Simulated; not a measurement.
Reactions of `NC(Cl)=CO`.

Computed with an electronic-structure code on PBE0-D4/def2-TZVP structures; ΔE is electronic, products minus reactants. CBS: MP2 limit from def2 TZ/QZ plus the TZ coupled-cluster correction, frozen cores. This one scheme is used for every species, atoms too. Double bonds are as drawn, so ΔE can hold a change between cis and trans. Functionals use def2-TZVPP. No spin–orbit coupling; open shells (•) take unrestricted orbitals. Spin–orbit coupling would lower the free atoms: a little for C, Cl, O. Each species was taken in one conformer, which may not be the lowest.

```csv
reaction,MP2/CBS(def2) (eV),ωB97M-V (eV),CCSD(T)/CBS(def2) (eV)
`N/C(Cl)=C\O` → `C/N=C(/O)Cl`,-0.30,-0.29,-0.27
`N/C(Cl)=C\O` → 2 C• + Cl• + 4 H• + N• + O•,36.53,35.75,35.51
`N/C(Cl)=C\O` + CH₄ → `C/C=C(\N)Cl` + H₂O,-0.36,-0.17,-0.28
`N/C(Cl)=C\O` + H₂ → `C=C(N)Cl` + H₂O,-0.96,-0.85,-0.93
`N/C(Cl)=C\O` → `N=C(Cl)CO`,-0.20,-0.19,-0.21
`N/C(Cl)=C\O` + H–F → `O/C=C(/F)Cl` + NH₃,0.65,0.46,0.56
`N/C(Cl)=C\O` + H₂ → `O/C=C\Cl` + NH₃,-0.74,-0.72,-0.77
`N/C(Cl)=C\O` → `COC(=N)Cl`,0.14,0.08,0.12
`N/C(Cl)=C\O` + NH₃ → `NC(N)=CO` + HCl,0.15,0.10,0.11
`N/C(Cl)=C\O` + H₂O → `N/C(O)=C\O` + HCl,0.28,0.13,0.20
```

Largest T1 diagnostic: 0.013, for `COC(=N)Cl`.

Wall-clock times of runs on species here (2 to 11 atoms): PBE0-D4/def2-TZVPP single point (16 runs), 0.05 to 6.5 s each; PBE0-D4/def2-TZVP vibrational analysis (14 runs), 0.15 s to 3.1 min each. They ran on 2 to 4 threads of various AMD EPYC and Arm Neoverse processors (where recorded). Some hosts were shared, and the program was a development build.
